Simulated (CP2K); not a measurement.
# CH3AlS (SMILES [AlH2][CH]=S): GFN1-xTB

Aim: the vertical singlet–triplet gap of CH3AlS at GFN1-xTB, from 2 runs. 

Program for the calculation: CP2K 2026.2.

4 further runs of the same task are left out: 2 that didn't finish, 2 set aside as unsound or not needed.

**1. The system as given**

CH3AlS: 6 atoms, total charge 0, spin state singlet. As SMILES, `[AlH2][CH]=S`. Geometry: a GFN2-xTB relaxation, a rough one for these elements and not checked as a minimum.

Bond lengths: Al1–C2 2.004 Å, Al1–S3 2.362 Å, C2–S3 1.666 Å, Al1–H4 1.536 Å, Al1–H5 1.535 Å, C2–H6 1.090 Å. Angles: Al1–C2–S3 79.6°, C2–Al1–S3 43.9°, Al1–S3–C2 56.5°, Al1–C2–H6 165.9°, S3–C2–H6 114.5°, C2–Al1–H4 118.8°, C2–Al1–H5 119.0°, S3–Al1–H4 112.0°, S3–Al1–H5 111.7°, H4–Al1–H5 122.0°.

**2. Energy and forces at GFN1-xTB**

Input file molecule.xyz:

```xyz
6

Al    -0.654320     0.061580    -0.622540
C      0.807530     0.392570     0.707010
S      0.681700    -1.265520     0.803920
H     -2.114440     0.125320    -0.148920
H     -0.284830    -0.142100    -2.098930
H      1.564350     0.828150     1.359460
```

Input file calc.inp:

```
&global
    project calc
    run_type ENERGY_FORCE
    print_level MEDIUM
&end global

&force_eval
    method QS
    &dft
        &qs
            method XTB
            eps_default 1.0E-10
            &xtb
                gfn_type 1
                check_atomic_charges F
            &end xtb
        &end qs
        # isolated system
        &poisson
            periodic NONE
            poisson_solver ANALYTIC
        &end poisson
        # SCF settings
        &scf
            scf_guess ATOMIC
            eps_scf 1.0E-06
            max_scf 40
            &ot
                minimizer DIIS
                preconditioner FULL_ALL
            &end ot
            &outer_scf
                eps_scf 1.0E-06
                max_scf 10
            &end outer_scf
        &end scf
        # extra output
        &print
            &moments
                periodic F
                reference COM
                max_moment 1
            &end moments
            &mo_cubes
                nlumo 5
                nhomo -1
                write_cube F
            &end mo_cubes
            &hirshfeld OFF
            &end hirshfeld
        &end print
    &end dft
    &subsys
        # vacuum box
        &cell
            abc 19.7 18.1 19.5
            periodic NONE
        &end cell
        &topology
            coord_file_name molecule.xyz
            coord_file_format XYZ
            &center_coordinates
            &end center_coordinates
        &end topology
    &end subsys
    &print
        &forces ON
        &end forces
    &end print
&end force_eval
```

Run with:

```
$ OMP_NUM_THREADS=1 cp2k.psmp -i calc.inp > calc.out 2>&1
```

The program printed:

```text
CP2K| version string:                                       CP2K version 2026.2
[...]
 GLOBAL| Method name                                                        CP2K
[...]
 GLOBAL| Run type                                                   ENERGY_FORCE
[...]
                             - Atoms:                                          6
[...]
                             - Spherical basis functions:                     28
[...]
 Number of electrons:                                                         16
[...]
     1 OT DIIS     0.15E+00    0.0     0.06397918        -8.6230687111 -8.62E+00
[...]
    10 OT DIIS     0.15E+00    0.0     0.00000034        -8.6460380725 -4.28E-10
  *** SCF run converged in    10 steps ***
[...]
 TB_DIPOLE| Moment [Debye]          0.34288716       0.70287582       0.22671200
 TB_DIPOLE| Derivative [a.u.]       0.00000000       0.00000000       0.00000000
[...]
 ENERGY| Total FORCE_EVAL ( QS ) energy [hartree]             -8.646038072466357
 FORCES| Atomic forces [hartree/bohr]
 FORCES|   Atom     x               y               z               |f|
 FORCES|      1  3.27247503E-03 -4.51987388E-03  3.85995284E-03   6.78510049E-03
 FORCES|      2 -5.43730066E-03  6.47528082E-03 -6.16915214E-03   1.04667062E-02
 FORCES|      3 -3.66277965E-03 -6.68083267E-03 -2.41234513E-03   7.99180136E-03
 FORCES|      4  4.02839555E-03  1.31881438E-03  1.34691653E-03   4.44763153E-03
 FORCES|      5  1.83414809E-03  1.76029492E-03  3.57045046E-03   4.38301881E-03
 FORCES|      6 -3.49383557E-05  1.64631643E-03 -1.95822575E-04   1.65828977E-03
 FORCES| Sum    -6.03968373E-17  5.50774704E-17 -3.79470760E-19
 FORCES| Total atomic force                                       8.17401351E-17
[...]
```

It took 0.47 s on 1 thread of Arm Neoverse V1, shared host.

**3. The triplet**

molecule.xyz is that of step 2.

Input file gas.inp:

```
&GLOBAL
    PROJECT_NAME gas
    RUN_TYPE ENERGY_FORCE
    PRINT_LEVEL MEDIUM
&END GLOBAL
&FORCE_EVAL
    METHOD Quickstep
    &DFT
        CHARGE 0
        MULTIPLICITY 3
        UKS T
        &QS
            METHOD XTB
            EPS_DEFAULT 1.0E-10
            &XTB
                GFN_TYPE 1
                CHECK_ATOMIC_CHARGES F
            &END XTB
        &END QS
        &POISSON
            PERIODIC NONE
            POISSON_SOLVER ANALYTIC
        &END POISSON
        &SCF
            SCF_GUESS ATOMIC
            EPS_SCF 1.0E-06
            MAX_SCF 40
            &OT ON
                MINIMIZER CG
                PRECONDITIONER FULL_ALL
            &END OT
            &OUTER_SCF
                EPS_SCF 1.0E-06
                MAX_SCF 10
            &END OUTER_SCF
        &END SCF
        &PRINT
            &MOMENTS
                PERIODIC F
                REFERENCE COM
                MAX_MOMENT 1
            &END MOMENTS
            &MO_CUBES
                NLUMO 5
                NHOMO -1
                WRITE_CUBE F
            &END MO_CUBES
            &HIRSHFELD OFF
            &END HIRSHFELD
        &END PRINT
    &END DFT
    &SUBSYS
        &CELL
            ABC [angstrom] 19.7 18.1 19.5
            PERIODIC NONE
        &END CELL
        &TOPOLOGY
            COORD_FILE_NAME molecule.xyz
            COORD_FILE_FORMAT XYZ
            &CENTER_COORDINATES
            &END CENTER_COORDINATES
        &END TOPOLOGY
    &END SUBSYS
    &PRINT
        &FORCES ON
        &END FORCES
    &END PRINT
&END FORCE_EVAL
```

Run with:

```
$ OMP_NUM_THREADS=1 cp2k.psmp -i gas.inp > gas.out 2>&1
```

The program printed:

```text
CP2K| version string:                                       CP2K version 2026.2
[...]
 GLOBAL| Method name                                                        CP2K
[...]
 GLOBAL| Run type                                                   ENERGY_FORCE
[...]
                             - Atoms:                                          6
[...]
                             - Spherical basis functions:                     28
[...]
 Number of electrons:                                                          9
[...]
     1 OT CG       0.15E+00    0.0     0.02048190        -8.5684051935 -8.57E+00
[...]
    11 OT CG       0.14E+00    0.0     0.00000047        -8.5815187928 -6.03E-11
  *** SCF run converged in    11 steps ***
[...]
 TB_DIPOLE| Moment [Debye]          0.17339795       0.50300911       0.09536961
 TB_DIPOLE| Derivative [a.u.]       0.00000000       0.00000000       0.00000000
[...]
 ENERGY| Total FORCE_EVAL ( QS ) energy [hartree]             -8.581518792840308
 FORCES| Atomic forces [hartree/bohr]
 FORCES|   Atom     x               y               z               |f|
 FORCES|      1 -2.01569207E-03 -7.37257405E-03 -7.54902745E-04   7.68034770E-03
 FORCES|      2  1.60544951E-02  1.38585980E-02  1.32858766E-02   2.50264274E-02
 FORCES|      3 -1.11696164E-02 -2.27777998E-02 -7.50271333E-03   2.64552302E-02
 FORCES|      4  3.34868243E-03  2.03855293E-03  9.09510309E-04   4.02449762E-03
 FORCES|      5  1.42808327E-03  2.31224227E-03  2.79080276E-03   3.89544172E-03
 FORCES|      6 -7.64595234E-03  1.19409807E-02 -8.72857360E-03   1.66503935E-02
 FORCES| Sum    -2.25514052E-17 -1.02348685E-16  3.12250226E-17
 FORCES| Total atomic force                                       1.09356396E-16
[...]
```

It took 0.61 s on 1 thread of Arm Neoverse V1, shared host.

**4. Results**

Level: GFN1-xTB.

```
                                          quantity         value
                             singlet: total energy   -8.64604 Eh
singlet: dipole moment (from atomic charges alone)        0.81 D
                              singlet: HOMO energy     -10.76 eV
                        singlet: dispersion energy  -4.40 kJ/mol
                 singlet: largest force on an atom    0.538 eV/Å
                             triplet: total energy   -8.58152 Eh
triplet: dipole moment (from atomic charges alone)        0.54 D
       triplet: HOMO energy (highest over α and β)      -8.79 eV
                        triplet: dispersion energy  -4.40 kJ/mol
                 triplet: largest force on an atom    1.360 eV/Å
  vertical energy of the triplet above the singlet      1.756 eV
```

**Reading.** The method runs without spin polarisation, so open shells lack the exchange term that lowers high spin: such gaps come out too high and can have the wrong sign. The largest force (singlet) is 0.54 eV/Å: the shape isn't a stationary point for this species at this level. At this shape the triplet lies 1.76 eV (40 kcal/mol) above the singlet. The dipole (singlet) comes from point charges on the atoms alone, without atomic dipoles, so it is partial. The dipole (triplet) comes from point charges on the atoms alone, without atomic dipoles, so it is partial.
